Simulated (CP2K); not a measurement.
# C2H2F4 (norflurane): HF/cc-pVDZ

What is the vertical ionisation energy of C2H2F4 (norflurane) at HF/cc-pVDZ? 

The calculation is run with CP2K 2026.2.

3 further runs of the same task are left out: 3 that didn't finish.

## Step 1: Starting point

C2H2F4 has 8 atoms, charge 0, and is taken as a singlet. SMILES: `FCC(F)(F)F`. Geometry: relaxed at PBE0-D4/def2-TZVP.

Bond lengths: F1–C2 1.364 Å, C2–C3 1.514 Å, C3–F4 1.332 Å, C3–F5 1.339 Å, C3–F6 1.332 Å, C2–H7 1.092 Å, C2–H8 1.092 Å. Some angles: F1–C2–C3 109.8°, C2–C3–F4 111.9°, C2–C3–F5 108.9°, C2–C3–F6 111.9°, F4–C3–F5 108.1°, F4–C3–F6 107.9°, F5–C3–F6 108.1°, F1–C2–H7 109.7°, F1–C2–H8 109.7°, C3–C2–H7 108.6°.

## Step 2: A single-point energy at HF/cc-pVDZ

Input file molecule.xyz:

```xyz
8

F     -0.224600    -1.506500     0.915200
C     -0.211200    -0.737800    -0.211700
C      0.211200     0.674300     0.135500
F      1.434400     0.711300     0.662400
F      0.217100     1.411800    -0.982100
F     -0.624600     1.243600     1.002900
H      0.502000    -1.148600    -0.930100
H     -1.212300    -0.705100    -0.647900
```

Input file qs.inp:

```
&GLOBAL
  PROJECT_NAME qs
  RUN_TYPE ENERGY
  PRINT_LEVEL MEDIUM
&END GLOBAL

&FORCE_EVAL
  METHOD QUICKSTEP
  &DFT
    BASIS_SET_FILE_NAME ./cc_pvdz.basis
    POTENTIAL_FILE_NAME POTENTIAL
    CHARGE 0
    MULTIPLICITY 1
    &QS
      METHOD GAPW
      EPS_DEFAULT 1.0E-10
    &END QS
    &MGRID
      CUTOFF 280
      REL_CUTOFF 50
      NGRIDS 4
    &END MGRID
    &POISSON
      PERIODIC NONE
      POISSON_SOLVER MULTIPOLE
    &END POISSON
    &SCF
      SCF_GUESS ATOMIC
      EPS_SCF 1.0E-06
      MAX_SCF 50
      &OT ON
        MINIMIZER DIIS
        PRECONDITIONER FULL_SINGLE_INVERSE
      &END OT
      &OUTER_SCF
        EPS_SCF 1.0E-06
        MAX_SCF 5
      &END OUTER_SCF
    &END SCF
    &XC
      &XC_FUNCTIONAL NONE
      &END XC_FUNCTIONAL
      &HF
        FRACTION 1
        &SCREENING
          EPS_SCHWARZ 1.0E-10
          SCREEN_ON_INITIAL_P F
        &END SCREENING
        &INTERACTION_POTENTIAL
          POTENTIAL_TYPE COULOMB
        &END INTERACTION_POTENTIAL
        &MEMORY
          MAX_MEMORY 1050
        &END MEMORY
      &END HF
    &END XC
    &PRINT
      &MOMENTS
        PERIODIC F
        REFERENCE COM
        MAX_MOMENT 1
      &END MOMENTS
      &MO_CUBES
        NLUMO 1
        NHOMO -1
        WRITE_CUBE F
      &END MO_CUBES
      &LOWDIN ON
      &END LOWDIN
      &HIRSHFELD OFF
      &END HIRSHFELD
      &MO_MOLDEN ON
        NDIGITS 8
        NLUMO 1
      &END MO_MOLDEN
    &END PRINT
  &END DFT
  &SUBSYS
    &CELL
      ABC [angstrom] 9.6 9.9 9
      PERIODIC NONE
    &END CELL
    &TOPOLOGY
      COORD_FILE_NAME molecule.xyz
      COORD_FILE_FORMAT XYZ
      &CENTER_COORDINATES
      &END CENTER_COORDINATES
    &END TOPOLOGY
    &KIND F
      BASIS_SET cc-pVDZ
      POTENTIAL ALL
      LEBEDEV_GRID 194
      RADIAL_GRID 100
    &END KIND
    &KIND C
      BASIS_SET cc-pVDZ
      POTENTIAL ALL
      LEBEDEV_GRID 194
      RADIAL_GRID 100
    &END KIND
    &KIND H
      BASIS_SET cc-pVDZ
      POTENTIAL ALL
      LEBEDEV_GRID 194
      RADIAL_GRID 100
    &END KIND
  &END SUBSYS
&END FORCE_EVAL
```

On the command line:

```bash
$ OMP_NUM_THREADS=1 cp2k.psmp -i qs.inp > qs.out 2>&1
```

What it wrote, cut to the lines that bear on the results:

```text
CP2K| version string:                                       CP2K version 2026.2
[...]
 GLOBAL| Method name                                                        CP2K
[...]
 GLOBAL| Run type                                                         ENERGY
[...]
 DFT| Spin restricted Kohn-Sham (RKS) calculation                            RKS
 DFT| Multiplicity                                                             1
[...]
 DFT| Charge                                                                   0
[...]
 QS| Method:                                                                GAPW
[...]
 QS| Density cutoff [a.u.]:                                                140.0
[...]
 QS| Relative density cutoff [a.u.]:                                        25.0
[...]
                             - Atoms:                                          8
[...]
                             - Spherical basis functions:                     94
[...]
 Number of electrons:                                                         50
[...]
     1 OT DIIS     0.80E-01    5.7     0.50478582      -450.9158793734 -4.51E+02
[...]
    17 OT DIIS     0.80E-01    0.3     0.00000047      -474.6824334123 -8.06E-11
  *** SCF run converged in    17 steps ***
[...]
  Overlap energy of the core charge distribution:               0.00000179480325
  Self energy of the core charge distribution:               -479.29999989503398
  Core Hamiltonian energy:                                    -32.38209252267924
  Hartree energy:                                             103.97247334995434
  Exchange-correlation energy:                                  0.00000000000000
  Hartree-Fock Exchange energy:                               -51.49471748006732
[...]
                     Mulliken Population Analysis
 #  Atom  Element  Kind  Atomic population                           Net charge
       1     F        1          9.319392                             -0.319392
       2     C        2          5.718148                              0.281852
       3     C        2          5.280901                              0.719099
       4     F        1          9.263369                             -0.263369
       5     F        1          9.276438                             -0.276438
       6     F        1          9.263341                             -0.263341
       7     H        3          0.939275                              0.060725
       8     H        3          0.939135                              0.060865
 # Total charge                             50.000000                 -0.000000
[...]
  Dipole moment [Debye]
    X= -0.5762277E+00 Y= -0.9702506E+00 Z= -0.1971884E+01  Total=      2.2719486
[...]
 HOMO - LUMO gap [eV] :   20.025496
 ENERGY| Total FORCE_EVAL ( QS ) energy [hartree]           -474.682433412282137
[...]
```

Wall time 44 s (1 thread of Arm Neoverse V1, shared host); peak memory 0.49 GiB.

## Step 3: The doublet cation, same level

Input file molecule.inp:

```
&FORCE_EVAL
 METHOD QUICKSTEP
 &DFT
  BASIS_SET_FILE_NAME ./cc_pvdz.basis
  POTENTIAL_FILE_NAME POTENTIAL
  CHARGE 1
  MULTIPLICITY 2
  SPIN_POLARIZED T
  &QS
   METHOD GAPW
   EPS_DEFAULT 1.0E-10
  &END
  &MGRID
   CUTOFF 280
   REL_CUTOFF 50
   NGRIDS 4
  &END
  &POISSON
   PERIODIC NONE
   POISSON_SOLVER MULTIPOLE
  &END
  &SCF
   SCF_GUESS ATOMIC
   EPS_SCF 1.0E-06
   MAX_SCF 40
   &OT ON
    MINIMIZER CG
    PRECONDITIONER FULL_SINGLE_INVERSE
    LINESEARCH 3PNT
   &END
   &OUTER_SCF
    EPS_SCF 1.0E-06
    MAX_SCF 10
   &END
  &END
  &XC
   &XC_FUNCTIONAL NONE
   &END
   &HF
    FRACTION 1
    &SCREENING
     EPS_SCHWARZ 1.0E-10
     SCREEN_ON_INITIAL_P F
    &END
    &INTERACTION_POTENTIAL
     POTENTIAL_TYPE COULOMB
    &END
    &MEMORY
     MAX_MEMORY 1050
    &END
   &END
  &END
  &PRINT
   &MOMENTS
    PERIODIC F
    REFERENCE COM
    MAX_MOMENT 1
   &END
   &MO_CUBES
    NLUMO 5
    NHOMO -1
    WRITE_CUBE F
   &END
   &LOWDIN ON
   &END
   &HIRSHFELD OFF
   &END
   &MO_MOLDEN ON
    NDIGITS 8
    NLUMO 5
   &END
  &END
 &END
 &SUBSYS
  &CELL
   ABC [angstrom] 9.6 9.9 9
   PERIODIC NONE
  &END
  &COORD
   F     -0.224600    -1.506500     0.915200
   C     -0.211200    -0.737800    -0.211700
   C      0.211200     0.674300     0.135500
   F      1.434400     0.711300     0.662400
   F      0.217100     1.411800    -0.982100
   F     -0.624600     1.243600     1.002900
   H      0.502000    -1.148600    -0.930100
   H     -1.212300    -0.705100    -0.647900
  &END
  &TOPOLOGY
   &CENTER_COORDINATES
   &END
  &END
  &KIND F
   BASIS_SET cc-pVDZ
   POTENTIAL ALL
   LEBEDEV_GRID 194
   RADIAL_GRID 100
  &END
  &KIND C
   BASIS_SET cc-pVDZ
   POTENTIAL ALL
   LEBEDEV_GRID 194
   RADIAL_GRID 100
  &END
  &KIND H
   BASIS_SET cc-pVDZ
   POTENTIAL ALL
   LEBEDEV_GRID 194
   RADIAL_GRID 100
  &END
 &END
&END

&GLOBAL
 PROJECT molecule
 RUN_TYPE ENERGY
 PRINT_LEVEL MEDIUM
&END
```

On the command line:

```bash
$ OMP_NUM_THREADS=1 cp2k.psmp molecule.inp > molecule.out
```

What it wrote, cut to the lines that bear on the results:

```text
CP2K| version string:                                       CP2K version 2026.2
[...]
 GLOBAL| Method name                                                        CP2K
[...]
 GLOBAL| Run type                                                         ENERGY
[...]
 DFT| Spin unrestricted (spin-polarized) Kohn-Sham calculation               UKS
 DFT| Multiplicity                                                             2
[...]
 DFT| Charge                                                                   1
[...]
 QS| Method:                                                                GAPW
[...]
 QS| Density cutoff [a.u.]:                                                140.0
[...]
 QS| Relative density cutoff [a.u.]:                                        25.0
[...]
                             - Atoms:                                          8
[...]
                             - Spherical basis functions:                     94
[...]
 Number of electrons:                                                         25
[...]
     1 OT CG       0.64E-01    5.8     0.26156979      -444.5466410135 -4.45E+02
[...]
     7 OT CG       0.11E-01    0.6     0.00000091      -474.1928249831 -3.18E-10
  *** SCF run converged in     7 steps ***
[...]
  Overlap energy of the core charge distribution:               0.00000179480325
  Self energy of the core charge distribution:               -479.29999989503398
  Core Hamiltonian energy:                                    -33.02944003223010
  Hartree energy:                                             104.87385004075118
  Exchange-correlation energy:                                  0.00000000000000
  Hartree-Fock Exchange energy:                               -51.07111220314199
[...]
  Dipole moment [Debye]
    X= -0.2155443E+01 Y= -0.7322049E+01 Z= -0.1578093E+01  Total=      7.7941466
[...]
 HOMO - LUMO gap [eV] :   11.671621
 ENERGY| Total FORCE_EVAL ( QS ) energy [hartree]           -474.192824983137712
[...]
```

It took 3.6 min on 1 thread of Arm Neoverse V1, shared host; peak memory 0.52 GiB.

## Step 4: Summary of results

Level: HF/cc-pVDZ.

| quantity | value |
| --- | --- |
| singlet C2H2F4: total energy | -474.68243 Eh |
| singlet C2H2F4: dipole moment | 2.27 D |
| singlet C2H2F4: HOMO energy | -15.00 eV |
| singlet C2H2F4: LUMO energy | 5.03 eV |
| singlet C2H2F4: HOMO–LUMO gap | 20.03 eV |
| doublet cation: total energy | -474.19282 Eh |
| doublet cation: HOMO energy (highest over α and β) | -22.21 eV |
| doublet cation: LUMO energy (lowest over α and β) | -10.54 eV |
| doublet cation: ⟨S²⟩ | 0.760 |
| vertical ionisation energy (to the doublet cation) | 13.323 eV |

What this shows: The vertical ionisation energy comes to 13.32 eV (1285 kJ/mol). −ε(HOMO) before ionisation, 15.00 eV, is 1.67 eV above this ionisation energy.
